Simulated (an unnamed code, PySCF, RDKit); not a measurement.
Pair of molecules: H2O (SMILES O) (first 3 atoms) with C2H2 (SMILES C#C); geometry from B3LYP-D3(BJ)/def2-TZVP, rigid monomers moved along the line of their centres of mass till O1···H6 is 2.48 Å.
(charge 0, multiplicity 1):
| atom | x (Å) | y (Å) | z (Å) |
|---|---|---|---|
| O | 0.0845 | -0.3113 | -0.1099 |
| H | 0.9437 | -0.1383 | -0.5090 |
| H | -0.5401 | 0.2448 | -0.5874 |
| C | -0.0639 | -0.1042 | 3.4242 |
| C | -0.0971 | 0.0413 | 4.6132 |
| H | -0.0326 | -0.2275 | 2.3621 |
| H | -0.1277 | 0.1662 | 5.6678 |

Counterpoise-corrected where a basis set is named; no monomer relaxation. Rows marked so take none. RDKit's UFF carries no charges.

Cores are frozen in the correlated methods. CBS(a, b) extrapolates the correlation energy as X⁻³ and adds the Hartree–Fock energy of set b. Rows in 6-31G* carry no dispersion term and start afresh at each structure (6-31G* with six Cartesian d functions).

Run with the unnamed code with Gaussian orbitals; PySCF for 6-31G* rows, the dispersion terms; RDKit for the force fields. Values without a source in brackets are computed.

| level | interaction energy (meV) |
|---|---|
| UFF | 12.4 |
| PBE/def2-TZVPPD | -103.5 |
| PBE-D4/def2-TZVPPD | -116.8 |
| B3LYP/6-31G* | -115.8 |
| B3LYP/6-31G* (no counterpoise) | ___ |
| PBE0-D3(BJ)/def2-TZVPPD | -118.4 |
| wB97X-V/def2-TZVPPD | -112.3 |
| CCSD/aug-cc-pVDZ | ___ |
| CCSD(T)/CBS(aug-cc-pVDZ, aug-cc-pVTZ) | -111.7 |

Question: What belongs in the gaps?

Answer: 
- B3LYP/6-31G* (no counterpoise), interaction energy (meV): -163.3
- CCSD/aug-cc-pVDZ, interaction energy (meV): -99.6
